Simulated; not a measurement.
The molecule S₂, multiplicity 3 (the spin of the measured ground state).

The constants come from a fifth-degree fit in 1/R (seven points, main isotopes). Runs in def2 and cc sets follow the lowest solution found near the PBE0 minimum.

Programs: an electronic-structure code (Gaussian orbitals). Values without a source in brackets are computed.

Energies at wB97M-V/def2-TZVPP:

```
R (Å)       E (hartree)
--------  -------------
1.754404  -796.33594881
1.801566  -796.34415202
1.844954  -796.34803476
1.894002  -796.34901030
1.943050  -796.34708155
1.999643  -796.34203897
2.065669  -796.33328229
```

### Question
With a reduced mass of 15.9860 u, find the minimum, the force constant and the constants.

### Answer
A fifth-degree polynomial in 1/R puts the minimum at r_e = 1.8842 Å with force constant 549 N/m. Then ω_e = (1/2πc)√(k/μ) = 763 cm⁻¹ and B_e = h/(8π²cμr_e²) = 0.2970 cm⁻¹; the cubic and quartic terms give α_e = 0.0014 and ω_e x_e = 2.3 cm⁻¹.

The program is a quantum-chemistry and plane-wave code.
